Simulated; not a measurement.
Results of PBE-D3(BJ) (PAW) for chalcopyrite CuGaS2.

Settings: plane-wave cutoff 520 eV, 10×10×10 k mesh, Fermi–Dirac smearing 0.01 eV, no spin polarisation, scalar-relativistic PAW data made under PBE.

On both sides of the equilibrium volume: at 18.095 Å³/atom the pressure is 1.79 GPa and the direct gap at Γ 0.942 eV; at 18.834 Å³/atom they are -1.60 GPa and 0.738 eV. The fitted bulk modulus is 84.5 GPa.

Q: Work out the volume deformation potential of this gap and its pressure coefficient, in two ways.

A: a_V = dE_g/d ln V = (0.738 − 0.942)/ln(18.834/18.095) = -5.10 eV. Since dP = −B d ln V, dE_g/dP = −a_V/B = 60 meV/GPa. Straight from the pressures: (0.942 − 0.738)/(1.79 − (-1.60)) = 60 meV/GPa. At this level and over this range the gap at Γ widens under pressure.

Spin–orbit coupling is not included.

Note: the bulk modulus comes from volumes at which shape and atoms were relaxed.
